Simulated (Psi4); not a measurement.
# A workflow on C2H2FS− (SMILES C=C(F)[S-])

Aim: a structure relaxation (r2SCAN-3c/def2-mTZVPP), then the harmonic vibrations of C2H2FS−. 

The calculation is run with Psi4 1.11.

### Step 1. The system as given

C2H2FS−: 6 atoms, total charge -1, spin state singlet. As SMILES, `C=C(F)[S-]`. Geometry: relaxed at GFN2-xTB. The run starts from this shape.

Bond lengths: C1–C2 1.339 Å, C2–F3 1.399 Å, C2–S4 1.684 Å, C1–H5 1.074 Å, C1–H6 1.079 Å. Angles: C1–C2–F3 114.8°, C1–C2–S4 129.1°, F3–C2–S4 116.1°, C2–C1–H5 120.2°, C2–C1–H6 121.5°, H5–C1–H6 118.3°.

### Step 2. A geometry optimisation at r2SCAN-3c/def2-mTZVPP (density fitting) (run 1)

Input file input.in:

```
memory 1600 mb

molecule {
  -1 1
  C     -0.134120     0.748510     0.017720
  C      0.106370    -0.569060    -0.000420
  F      0.607450    -1.090970     1.196540
  S     -0.110620    -1.670340    -1.255710
  H     -0.520330     1.238760    -0.856410
  H      0.051250     1.343090     0.898280
}

set {
  geom_maxiter 60
}

e, wfn = opt('r2scan-3c', return_wfn=True)
```

Run with:

```
$ psi4 -n 1 input.in input.out
```

input.out:

```text
Psi4 1.11 release

gradient() will perform analytic gradient computation.

   => Loading Basis Set <=

    Name: DEF2-MTZVPP
    Role: ORBITAL
    Keyword: BASIS

   => R2SCAN3C: Empirical Dispersion <=

        a1 =       0.420000
        a2 =       5.650000
       alp =      16.000000
        s6 =       1.000000
        s8 =       0.000000
        s9 =       2.000000
        ga =       2.000000
        gc =       1.000000
        wf =       6.000000

         ---------------------------------------------------------
                                   SCF
                              RKS Reference
                        1 Threads,   1525 MiB Core
         ---------------------------------------------------------

  ==> Geometry <==

    Molecular point group: c1
    Full point group: C1

    Geometry (in Angstrom), charge = -1, multiplicity = 1:

[... 146 lines left out ...]
   @DF-RKS iter   4:  -575.42530271855549   -3.32011e-02   1.10872e-03 DIIS/ADIIS
[... 70 lines left out ...]
 Dipole Y            :         -3.7740196            4.2687690            0.4947494
[... 295 lines left out ...]
    Final Occupation by Irrep:
[... 232 lines left out ...]
   @DF-RKS iter   2:  -575.43382705509941    6.11147e-05   1.33260e-04 DIIS/ADIIS
[... 91 lines left out ...]
    Weights Tolerance      =       1.00E-15
[... 181 lines left out ...]
    One-Electron Energy =               -1082.5659641376307718
[... 224 lines left out ...]
   @DF-RKS iter   5:  -575.43391625826200   -8.05471e-09   3.82408e-07 DIIS
[... 168 lines left out ...]
	  Convergence Criteria     1.00e-06 *    3.00e-04 *             o    1.20e-03 *             o
[... 4 lines left out ...]
Next Geometry in Ang
	Fragment 1 (Ang)

	    C  -0.2315331958   1.6821290937   0.2472381130
	    C   0.0018866660   0.3501083089   0.2006268218
	    F   0.5088207206  -0.1545808544   1.4237628518
	    S  -0.1955003727  -0.8108685764  -1.0306222379
	    H  -0.6203336116   2.1861814494  -0.6270357837
	    H  -0.0324338497   2.2472002865   1.1517412198

    Final optimized geometry and variables:
    Molecular point group: c1
    Full point group: C1

    Geometry (in Angstrom), charge = -1, multiplicity = 1:

    C           -0.231513141402     1.682318003257     0.247210720401
    C            0.002189549043     0.350434727870     0.200915020317
    F            0.508598570842    -0.154562519437     1.423547179057
    S           -0.195569768668    -0.810835607058    -1.030630969270
    H           -0.620461990924     2.185859050516    -0.627228206281
    H           -0.032336862127     2.246956052598     1.151897240708

    Psi4 run time: 0:01:08.83

[set-up sections that repeat, and orbital energies of the middle runs, are left out above]
```

The script printed:

```text
Optimizer: Optimization complete!
```

Run time: 71 s. Hardware: 1 thread of Intel Xeon Platinum 8259CL at 2.50GHz (Skylake/Cascade Lake), shared host; peak memory 1.1 GiB.

Steps, from the record of the run:

```csv
step,energy from the first frame kept (eV),largest force (eV/Å)
0,0.0000,0.8621
1,-0.0331,0.2906
2,-0.0345,0.1617
3,-0.0348,0.0514
4,-0.0347,0.0163
```

After the run. Bond lengths: C1–C2 1.353 Å, C2–F3 1.416 Å, C2–S4 1.704 Å, C1–H5 1.081 Å, C1–H6 1.085 Å. Angles: C1–C2–F3 112.5°, C1–C2–S4 132.5°, F3–C2–S4 115.0°, C2–C1–H5 119.5°, C2–C1–H6 120.6°, H5–C1–H6 119.9°.

### Step 3. The harmonic vibrations at r2SCAN-3c/def2-mTZVPP (density fitting) (run 2)

Input file c2h2fs.xyz:

```xyz
6
C2H2FS
C     -0.138015     0.781176     0.024242
C      0.095688    -0.550708    -0.022054
F      0.602097    -1.055705     1.200578
S     -0.102071    -1.711978    -1.253600
H     -0.526964     1.284717    -0.850197
H      0.061162     1.345814     0.928928
```

Input file c2h2fs.py:

```python
import psi4

psi4.set_memory(1600000000)
psi4.set_num_threads(1)
psi4.core.set_output_file('run.log', False)

with open('c2h2fs.xyz') as f:
    atoms = ''.join(f.readlines()[2:])
geom = psi4.geometry('-1 1\n' + atoms + 'symmetry c1')

psi4.set_options({
    't': 600.0,
    'rotational_symmetry_number': 1,
})

result, w = psi4.frequency("r2scan-3c", return_wfn=True)
print('E =', round(result, 9))
print('wavenumbers / cm^-1:', w.frequencies().np.round(1))
for k, v in sorted(psi4.core.scalar_variables().items()):
    print(f'{k:45s} {v:18.10f}')
```

Run with:

```
$ python c2h2fs.py
```

run.log:

```text
Psi4 1.11 release

gradient() will perform analytic gradient computation.

   => Loading Basis Set <=

    Name: DEF2-MTZVPP
    Role: ORBITAL
    Keyword: BASIS

   => R2SCAN3C: Empirical Dispersion <=

        a1 =       0.420000
        a2 =       5.650000
       alp =      16.000000
        s6 =       1.000000
        s8 =       0.000000
        s9 =       2.000000
        ga =       2.000000
        gc =       1.000000
        wf =       6.000000

         ---------------------------------------------------------
                                   SCF
                              RKS Reference
                        1 Threads,   1525 MiB Core
         ---------------------------------------------------------

  ==> Geometry <==

    Molecular point group: c1
    Full point group: C1

    Geometry (in Bohr), charge = -1, multiplicity = 1:

[... 424 lines left out ...]
    Nuclear Repulsion Energy =            141.0377121677047114
[... 752 lines left out ...]
   @DF-RKS iter   9:  -575.43391530087069   -3.13659e-07   3.40615e-06 DIIS
[... 766 lines left out ...]
   @DF-RKS iter   1:  -575.03795004665994   -1.65943e-01   8.79070e-03 ADIIS/DIIS
[... 612 lines left out ...]
    Total Energy =                       -575.4339166031304558
[... 734 lines left out ...]
    Nuclear Repulsion Energy =            141.0398712347393371
[... 626 lines left out ...]
  Energy and wave function converged.
[... 734 lines left out ...]
   @DF-RKS iter   8:  -575.43391454867799   -2.56987e-06   8.98965e-06 DIIS
[... 797 lines left out ...]
    Translational S                         42.413 [cal/(mol K)]      177.455 [J/(mol K)]       0.06758889 [mEh/K] (mol. weight = 76.9861 [u], P = 101325.00 [Pa])
[... 49 lines left out ...]
  Gibbs free energy, G = H - T * S
    Electronic contrib to G beyond E_e       0.000 [kcal/mol]        0.000 [kJ/mol]       0.00000000 [Eh]
    Translational contrib to G             -22.467 [kcal/mol]      -94.001 [kJ/mol]      -0.03580312 [Eh]
    Rotational contrib to G                -14.456 [kcal/mol]      -60.484 [kJ/mol]      -0.02303729 [Eh]
    Vibrational contrib to G                18.313 [kcal/mol]       76.622 [kJ/mol]       0.02918388 [Eh]
  Correction G                             -18.610 [kcal/mol]      -77.863 [kJ/mol]      -0.02965653 [Eh]
  Total G, Gibbs energy at  600.00 [K]                                                 -575.46357279 [Eh]
  *** Absolute Gibbs energy, not a free energy of formation ***

[set-up sections that repeat, and orbital energies of the middle runs, are left out above]
```

On the terminal:

```text
Warning: used thermodynamics relations inappropriate for low-frequency modes: ['381.9342' '442.1706' '542.6628']
E = -575.43391626
wavenumbers / cm^-1: [ 381.9  442.2  542.7  641.7  657.9  720.9  815.  1106.6 1368.5 1578.1
 3145.7 3252.6]
CURRENT ENERGY                                   -575.4339162599
CURRENT REFERENCE ENERGY                         -575.4339162599
DD SOLVATION ENERGY                                 0.0000000000
DFT FUNCTIONAL TOTAL ENERGY                      -575.4359407557
DFT TOTAL ENERGY                                 -575.4339162599
DFT VV10 ENERGY                                     0.0000000000
DFT XC ENERGY                                     -47.8311645872
DISPERSION CORRECTION ENERGY                       -0.0012130316
ENTHALPY                                         -575.3860722179
ENTHALPY CORRECTION                                 0.0478440419
FINDIF NUMBER                                      31.0000000000
GIBBS FREE ENERGY                                -575.4635727914
GIBBS FREE ENERGY CORRECTION                       -0.0296565315
GRID ELECTRONS ALPHA                               19.9999960253
GRID ELECTRONS BETA                                19.9999960253
GRID ELECTRONS TOTAL                               39.9999920506
NUCLEAR REPULSION ENERGY                          141.0403191724
ONE-ELECTRON ENERGY                             -1082.5462952524
PCM POLARIZATION ENERGY                             0.0000000000
PE ENERGY                                           0.0000000000
R2SCAN3C DISPERSION CORRECTION ENERGY              -0.0012130316
SCF ITERATION ENERGY                             -575.4339162599
SCF ITERATIONS                                     13.0000000000
SCF TOTAL ENERGY                                 -575.4339162599
THERMAL ENERGY                                   -575.3879723042
THERMAL ENERGY CORRECTION                           0.0459439556
TWO-ELECTRON ENERGY                               413.9011999114
ZERO K ENTHALPY                                  -575.4005326570
ZPVE                                                0.0333836028
```

Run time: 8.5 min. Hardware: 1 thread of Intel Xeon Platinum 8259CL at 2.50GHz (Skylake/Cascade Lake), shared host; peak memory 1.1 GiB.

### Step 4. What came out

| quantity | value |
| --- | --- |
| run 1, r2SCAN-3c/def2-mTZVPP: total energy at the end | -575.43392 Eh |
| run 1, r2SCAN-3c/def2-mTZVPP: HOMO energy | 0.52 eV |
| run 1, r2SCAN-3c/def2-mTZVPP: LUMO energy | 4.92 eV |
| run 1, r2SCAN-3c/def2-mTZVPP: HOMO–LUMO gap | 4.40 eV |
| run 2, r2SCAN-3c/def2-mTZVPP: lowest harmonic wavenumber | 382 cm⁻¹ |
| run 2, r2SCAN-3c/def2-mTZVPP: highest harmonic wavenumber | 3253 cm⁻¹ |
| run 2, r2SCAN-3c/def2-mTZVPP: zero-point energy | 87.6 kJ/mol |
| run 2, r2SCAN-3c/def2-mTZVPP: ideal-gas entropy at 600 K (symmetry number 1 as used) | 81.1 cal/(mol K) |

In words: The HOMO of this anion lies above zero, so its frontier levels hang on the basis. The optimisation (run 1, r2SCAN-3c/def2-mTZVPP) took 5 steps and changed the energy by -0.035 eV. The HOMO (run 1, r2SCAN-3c/def2-mTZVPP) lies at positive energy, 0.52 eV: either the electron is unbound or self-interaction and a compact basis push the level up; values depend on the basis. All 12 modes are real, so the shape is a minimum at this level.
